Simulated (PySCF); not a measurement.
## Assignment exercise: C4H8O

Cartesian coordinates in Å; atom numbers follow the order of the lines, from 1:
```xyz
13

C     0.511    1.309   -0.231
C     0.211   -0.074    0.318
C    -1.284   -0.377    0.421
C     0.892   -1.157   -0.485
O     1.594   -0.970   -1.442
H     0.120    1.414   -1.254
H     0.051    2.088    0.395
H     1.594    1.492   -0.278
H     0.640   -0.173    1.336
H    -1.769   -0.291   -0.565
H    -1.470   -1.394    0.801
H    -1.778    0.331    1.102
H     0.688   -2.200   -0.119
```

One computed conformer, non-relativistic, no solvent model, one averaged value for each set of equivalent atoms. Structure optimised with PBE0-D3(BJ)/def2-SVP; B3LYP/pcJ-1 coupling constants (without the spin–dipole term); shieldings: GIAO KT3/pcSseg-2; PySCF.

Scale: $^{13}$C (181.31 ppm), $^{1}$H (31.35 ppm) against TMS (reference shieldings calculated alike).

(1) Assign these signals to the numbered atoms. $^{13}$C{$^{1}$H} NMR (computed): δ 198.0 (CH), 47.6 (CH), 16.7 (CH3).

(2) Assign these signals to the numbered atoms. $^{1}$H NMR (600 MHz, computed): δ 9.97 (s, 1H), 2.25 (sept, J = 8.0 Hz, 1H), 1.06 (d, J = 8.0 Hz, 6H).

## Answers

(1) 
| δ (ppm) | atoms | environment | reason |
| --- | --- | --- | --- |
| 198.0 | C4 | aldehyde carbonyl carbon | the double bond to the heteroatom, with no lone-pair donor beside it, deshields it most |
| 47.6 | C2 | sp3 CH α to a carbonyl | the adjacent C=O deshields it moderately |
| 16.7 | C1/C3 | methyl carbon | aliphatic region, no heteroatom directly attached |

(2) 
| δ (ppm) | atoms | environment | reason |
| --- | --- | --- | --- |
| 9.97 | H13 | hydrogen on an aldehyde carbonyl carbon | the formyl region, downfield of aromatic protons |
| 2.25 | H9 | hydrogen on an sp3 CH α to a carbonyl | α to C=O |
| 1.06 | H6/H7/H8/H10/H11/H12 | hydrogen on a methyl carbon | – |

Multiplet labels drop couplings under 1 Hz and merge nearly equal ones. Unscaled 3J(H,H) at this level run about 10 % above measured values. Shifts are as computed, not scaled to solution data. Of 1211 compounds with measured shifts, 218 miss one by over three times the rms of a fit or turn the order of signals round; such compounds aren't used in these exercises. Couplings across =CH–CH2 type bonds come from one rotamer and its mirror image, and can be 1–2 Hz further off. Vicinal couplings across rotatable single bonds and in flexible rings belong to the one computed conformer; a conformer average would change them.

Wall-clock times with 13 atoms in the input: B3LYP/pcJ-1 indirect spin-spin coupling, 21 s; KT3/pcSseg-2 NMR shielding, 42 s. They ran on one thread (processor not recorded). The times give a sense of scale, and aren't a controlled comparison.
